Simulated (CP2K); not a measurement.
# C4H5FO (SMILES CC1OC=C1F) at AM1

What is the energy difference between two shapes of C4H5FO at AM1? 

The calculation is run with CP2K 2026.2.

3 further runs of the same task are left out: 1 that didn't finish, 2 set aside as unsound or not needed.

## (1) The structure to begin with

C4H5FO: 11 atoms, total charge 0, spin state singlet. SMILES: `CC1OC=C1F`. Geometry: a rough force-field guess.

Bond lengths: C1–C2 1.530 Å, C2–O3 1.456 Å, O3–C4 1.212 Å, C2–C5 1.500 Å, C4–C5 1.346 Å, C5–F6 1.360 Å, C1–H7 1.052 Å, C1–H8 1.068 Å, C1–H9 1.171 Å, C2–H10 1.106 Å, C4–H11 1.109 Å. Some angles: C1–C2–O3 110.8°, C1–C2–C5 120.4°, O3–C2–C5 81.9°, C2–O3–C4 93.3°, O3–C4–C5 98.4°, C2–C5–C4 86.1°, C2–C5–F6 135.0°, C4–C5–F6 138.8°, C1–C2–H10 110.6°, O3–C2–H10 113.1°.

## (2) Energy and forces at AM1

Contents of gas.inp:

```
&GLOBAL
  PROJECT_NAME gas
  RUN_TYPE ENERGY_FORCE
  PRINT_LEVEL MEDIUM
&END GLOBAL

&FORCE_EVAL
  METHOD QUICKSTEP
  &DFT
    CHARGE 0
    MULTIPLICITY 1
    # Quickstep
    &QS
      METHOD AM1
      EPS_DEFAULT 1.0E-10
      &SE
        &COULOMB
          CUTOFF [angstrom] 50
          RC_RANGE [angstrom] 0
        &END COULOMB
        &EXCHANGE
          CUTOFF [angstrom] 50
          RC_RANGE [angstrom] 0
        &END EXCHANGE
      &END SE
    &END QS
    &POISSON
      PERIODIC NONE
      POISSON_SOLVER ANALYTIC
    &END POISSON
    # self-consistent field
    &SCF
      SCF_GUESS ATOMIC
      EPS_SCF 1.0E-06
      MAX_SCF 50
      &OT ON
        MINIMIZER DIIS
        PRECONDITIONER FULL_SINGLE_INVERSE
      &END OT
      &OUTER_SCF
        EPS_SCF 1.0E-06
        MAX_SCF 5
      &END OUTER_SCF
    &END SCF
    # extra output
    &PRINT
      &MOMENTS
        PERIODIC F
        REFERENCE COM
        MAX_MOMENT 1
      &END MOMENTS
      &MO_CUBES
        NLUMO 5
        NHOMO -1
        WRITE_CUBE F
      &END MO_CUBES
      &HIRSHFELD OFF
      &END HIRSHFELD
    &END PRINT
  &END DFT
  &SUBSYS
    &CELL
      ABC [angstrom] 18.9 18.8 20.7
      PERIODIC NONE
    &END CELL
    &COORD
      C      0.185700    -0.389300     1.421800
      C      0.530900     0.210000     0.057300
      O      0.625200    -0.831000    -0.955700
      C     -0.200400    -0.305800    -1.671100
      C     -0.556300     0.701200    -0.852700
      F     -1.425800     1.746600    -0.834900
      H      0.995500    -0.900300     1.856600
      H     -0.683200    -1.003900     1.335200
      H     -0.120400     0.482900     2.140600
      H      1.440800     0.834400     0.124800
      H     -0.726500    -0.601700    -2.601200
    &END COORD
    &TOPOLOGY
      &CENTER_COORDINATES
      &END CENTER_COORDINATES
    &END TOPOLOGY
  &END SUBSYS
  &PRINT
    &FORCES ON
    &END FORCES
  &END PRINT
&END FORCE_EVAL
```

Command:

```sh
$ OMP_NUM_THREADS=1 cp2k.psmp -i gas.inp > gas.out 2>&1
```

Output:

```text
CP2K| version string:                                       CP2K version 2026.2
[...]
 GLOBAL| Method name                                                        CP2K
[...]
 GLOBAL| Run type                                                   ENERGY_FORCE
[...]
                             - Atoms:                                         11
[...]
                             - Spherical basis functions:                     29
[...]
 Number of electrons:                                                         34
[...]
     1 OT DIIS     0.80E-01    0.0     0.32599678       -42.0664965257 -4.21E+01
[...]
    20 OT DIIS     0.80E-01    0.0     0.00000091       -50.7955641214 -1.49E-10
  *** SCF run converged in    20 steps ***
  Core-core repulsion energy [eV]:                           3014.02300096758609
  Core Hamiltonian energy [eV]:                             -2234.27639167435200
  Two-electron integral energy [eV]:                        -4323.92840562336551
  Electronic energy [eV]:                                   -4396.24059448603566
  Total energy [eV]:                                        -1382.21759351844889
  Atomic reference energy [eV]:                              1382.97603098966215
  Heat of formation [kcal/mol]:                                17.48998496814340
[...]
 SE_DIPOLE| Moment [Debye]         -0.80488439       0.73811012      -0.45704967
 SE_DIPOLE| Derivative [a.u.]       0.00000000       0.00000000       0.00000000
 *** WARNING in qs_scf_post_se.F:140 :: Printing of MO cube files not ***
 *** implemented for Semi-Empirical method.                           ***
 ENERGY| Total FORCE_EVAL ( QS ) energy [hartree]            -50.795564121485540
 FORCES| Atomic forces [hartree/bohr]
 FORCES|   Atom     x               y               z               |f|
 FORCES|      1 -2.03831751E-02  7.12496868E-02 -1.27440668E-02   7.51957641E-02
 FORCES|      2  1.38768216E-03  1.88331327E-02  7.57146294E-02   7.80340800E-02
 FORCES|      3  2.47322552E-01 -1.96008394E-01  1.35534612E-01   3.43449219E-01
 FORCES|      4 -2.33211475E-01  1.01546510E-01 -2.16308987E-01   3.33899481E-01
 FORCES|      5 -6.89222484E-02  1.06260090E-01  2.46996664E-02   1.29040911E-01
 FORCES|      6  2.85337129E-02 -3.05269725E-02  6.35559560E-04   4.17908215E-02
 FORCES|      7  3.56649352E-02 -2.25609755E-02  1.46279049E-02   4.46649843E-02
 FORCES|      8 -2.59890782E-02 -2.36882444E-02 -3.15380247E-03   3.53059709E-02
 FORCES|      9  9.37565155E-03 -1.69351641E-02 -1.80266019E-02   2.64511058E-02
 FORCES|     10  6.49903912E-03  5.27927999E-04 -4.78692248E-03   8.08893345E-03
 FORCES|     11  1.97224040E-02 -8.69759689E-03  3.80800854E-03   2.18888634E-02
 FORCES| Sum     7.21644966E-16  1.88737914E-15 -3.60822483E-16
 FORCES| Total atomic force                                       2.05259941E-15
[...]
```

Run time: 0.85 s. Hardware: 1 thread of Arm Neoverse V1, shared host.

## (3) The distorted shape

Contents of calc.inp:

```
&GLOBAL
   PROJECT calc
   RUN_TYPE ENERGY_FORCE
   PRINT_LEVEL MEDIUM
&END GLOBAL

&FORCE_EVAL
   METHOD QUICKSTEP
   &DFT
      CHARGE 0
      MULTIPLICITY 1
      &QS
         METHOD AM1
         EPS_DEFAULT 1.0E-10
         &SE
            &COULOMB
               CUTOFF [angstrom] 50
               RC_RANGE [angstrom] 0
            &END COULOMB
            &EXCHANGE
               CUTOFF [angstrom] 50
               RC_RANGE [angstrom] 0
            &END EXCHANGE
         &END SE
      &END QS
      &POISSON
         PERIODIC NONE
         POISSON_SOLVER ANALYTIC
      &END POISSON
      &SCF
         SCF_GUESS ATOMIC
         EPS_SCF 1.0E-06
         MAX_SCF 50
         &OT ON
            MINIMIZER DIIS
            PRECONDITIONER FULL_SINGLE_INVERSE
         &END OT
         &OUTER_SCF
            EPS_SCF 1.0E-06
            MAX_SCF 5
         &END OUTER_SCF
      &END SCF
      &PRINT
         &MOMENTS
            PERIODIC F
            REFERENCE COM
            MAX_MOMENT 1
         &END MOMENTS
         &MO_CUBES
            NLUMO 5
            NHOMO -1
            WRITE_CUBE F
         &END MO_CUBES
         &HIRSHFELD OFF
         &END HIRSHFELD
      &END PRINT
   &END DFT
   &SUBSYS
      &CELL
         ABC [angstrom] 18.8 18.9 20.7
         PERIODIC NONE
      &END CELL
      &COORD
         C      0.269200    -0.403360     1.466251
         C      0.558188     0.168262     0.055120
         O      0.647499    -0.793213    -0.843811
         C     -0.120913    -0.260011    -1.532160
         C     -0.564903     0.752314    -0.940672
         F     -1.435405     1.781103    -0.805375
         H      1.000867    -0.819421     1.676791
         H     -0.640913    -1.073593     1.410062
         H     -0.027223     0.435468     2.231664
         H      1.334591     0.784847     0.177570
         H     -0.733783    -0.606206    -2.450499
      &END COORD
      &TOPOLOGY
         &CENTER_COORDINATES
         &END CENTER_COORDINATES
      &END TOPOLOGY
   &END SUBSYS
   &PRINT
      &FORCES ON
      &END FORCES
   &END PRINT
&END FORCE_EVAL
```

Command:

```sh
$ OMP_NUM_THREADS=1 cp2k.psmp -i calc.inp > calc.out 2>&1
```

Output, cut to the lines that bear on the results:

```text
CP2K| version string:                                       CP2K version 2026.2
[...]
 GLOBAL| Method name                                                        CP2K
[...]
 GLOBAL| Run type                                                   ENERGY_FORCE
[...]
                             - Atoms:                                         11
[...]
                             - Spherical basis functions:                     29
[...]
 Number of electrons:                                                         34
[...]
     1 OT DIIS     0.80E-01    0.0     0.32881672       -41.7535495075 -4.18E+01
[...]
    20 OT DIIS     0.80E-01    0.0     0.00000066       -50.6249820109 -1.13E-10
  *** SCF run converged in    20 steps ***
  Core-core repulsion energy [eV]:                           3058.42176698899220
  Core Hamiltonian energy [eV]:                             -2234.01788109503605
  Two-electron integral energy [eV]:                        -4403.95940824987065
  Electronic energy [eV]:                                   -4435.99758521997137
  Total energy [eV]:                                        -1377.57581823097939
  Atomic reference energy [eV]:                              1382.97603098966215
  Heat of formation [kcal/mol]:                               124.53187449067208
[...]
 SE_DIPOLE| Moment [Debye]         -0.50227293       0.88819115      -0.26524228
 SE_DIPOLE| Derivative [a.u.]       0.00000000       0.00000000       0.00000000
 *** WARNING in qs_scf_post_se.F:140 :: Printing of MO cube files not ***
 *** implemented for Semi-Empirical method.                           ***
 ENERGY| Total FORCE_EVAL ( QS ) energy [hartree]            -50.624982010978073
[...]
```

Run time: 0.83 s. Hardware: 1 thread of Arm Neoverse V1, shared host.

## (4) Results

At AM1:

| quantity | value |
| --- | --- |
| first shape: total energy | -50.79556 Eh |
| first shape: dipole moment | 1.18 D |
| first shape: heat of formation at this unrelaxed shape | 17.5 kcal/mol |
| first shape: largest force on an atom | 17.661 eV/Å |
| distorted shape: total energy | -50.62498 Eh |
| distorted shape: dipole moment | 1.05 D |
| distorted shape: heat of formation at this unrelaxed shape | 124.5 kcal/mol |
| distorted shape: largest force on an atom | 27.601 eV/Å |
| energy change with the atoms displaced | 4.642 eV |

In words: With the atoms displaced the energy rises by 4.64 eV (107 kcal/mol). The first shape isn't relaxed at this level, so the change isn't measured from a minimum. 
